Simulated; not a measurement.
**Four-centre ligand exchange**

Start structure (Si$_{2}$H$_{7}$F, closed shell), relaxed at PBE0-D4/def2-TZVP:

| atom | x (Å) | y (Å) | z (Å) |
| --- | --- | --- | --- |
| Si1 | -0.3042 | -0.7101 | -0.3573 |
| F2 | 1.2997 | -0.8295 | -0.3660 |
| H3 | -0.8299 | -1.6456 | -1.3855 |
| H4 | -0.7812 | -1.1461 | 0.9809 |
| Si5 | -0.9337 | 1.5001 | -0.8100 |
| H6 | 2.3654 | -1.4595 | 1.9655 |
| H7 | 2.4379 | -1.6227 | 2.6905 |
| H8 | -0.3935 | 2.4197 | 0.2255 |
| H9 | -0.4400 | 1.9212 | -2.1474 |
| H10 | -2.4203 | 1.5726 | -0.7962 |

The step: Si₂H₅F ([F][SiH2][SiH3]) + H₂ → Si₂H₆ ([SiH3][SiH3]) + HF; bonds formed: Si1–H7, F2–H6; bonds broken: Si1–F2, H6–H7. Basis: def2-TZVPP and def2-QZVPP; cores frozen in the correlated methods. Extrapolation: Hartree–Fock as exp(−7.88 √X), correlation as X^−2.97. Energies below are by CCSD(T) at an estimated basis limit (MP2 extrapolated from triple and quadruple zeta, plus CCSD(T) − MP2 in triple zeta).

What are the electronic barrier and the energy of the step, from the start structure to the end structure? (An estimate is asked for; the value comes from the calculation.)

Computed: Barrier 243.7 kJ/mol; step energy 91.8 kJ/mol (uphill); reverse barrier, their difference, 151.9 kJ/mol. Barrier and step energy count from the start structure, the reverse barrier from the end structure.

The saddle point: One imaginary mode of 1108i cm⁻¹.
| pair | start (Å) | saddle (Å) | end (Å) |
| --- | --- | --- | --- |
| Si1–H7 | 4.20 | 1.70 | 1.50 |
| F2–H6 | 2.64 | 1.23 | 0.93 |
| Si1–F2 | 1.61 | 1.97 | 3.54 |
| H6–H7 | 0.75 | 0.96 | 1.74 |

Zero-point energy (harmonic, PBE0-D4): ZPE is 145.9 kJ/mol at the start and 152.8 kJ/mol at the saddle, so the barrier goes from 243.7 to 250.6 kJ/mol.

The T1 diagnostic stays at or below 0.015.

Labels in which every atom is bracketed show which atoms are joined, not bond orders.

For scale, one of the runs: CCSD(T)/def2-TZVPP, 213 basis functions, launched by `dft run in.yaml --threads 4 --pin off --events-out ev --progress --plain --max-ram 9574MiB`. Hardware: 4 CPU threads of an Arm Neoverse V1, shared host. Wall time 39 s; peak host memory 2.9 GiB.
